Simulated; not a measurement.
A made-up structure of C2H4OS, singlet:

| atom | x (Å) | y (Å) | z (Å) |
| --- | --- | --- | --- |
| C1 | 0.1670 | 0.9555 | -0.4058 |
| O2 | -0.5308 | 0.2081 | 0.5859 |
| C3 | -0.3321 | -1.0930 | 0.6319 |
| S4 | 0.6265 | -1.9910 | -0.3126 |
| H5 | -0.1424 | 1.9882 | -0.2630 |
| H6 | -0.0995 | 0.6006 | -1.4027 |
| H7 | 1.2444 | 0.8468 | -0.2715 |
| H8 | 1.3150 | -2.8381 | -1.1236 |

It is relaxed with PBE-D4/def2-SVP and then PBE0-D4/def2-TZVP. Atoms count as bonded within 1.22 times the sum of their covalent radii (H–H: 0.88 Å). The end point is not checked to be a true minimum.

Question: Does its bonding change? (Judge from chemistry; the calculation decides.)

Answer: Computed: No: no bond forms or breaks.

Where it ends: The first stage lowers the energy by 2.60 eV in 11 steps. It ends as C₂H₄OS ([CH3][O][C][SH]):
C1  (0.257, 0.751, -0.495)
O2  (-0.477, 0.118, 0.563)
C3  (-0.454, -1.154, 0.818)
S4  (0.486, -2.241, -0.113)
H5  (0.015, 1.809, -0.429)
H6  (-0.057, 0.354, -1.462)
H7  (1.329, 0.603, -0.351)
H8  (1.150, -1.563, -1.093)
(Å)

Labels in which every atom is bracketed show which atoms are joined, not bond orders.

For scale, one of the runs: PBE0-D4/def2-TZVP relaxation, 154 basis functions, launched by `dft run in.yaml --threads 2 --pin off --events-out ev --progress --plain --max-ram 4352MiB`. The run took about 25 s on 2 CPU threads of an Arm Neoverse V2 (shared host).
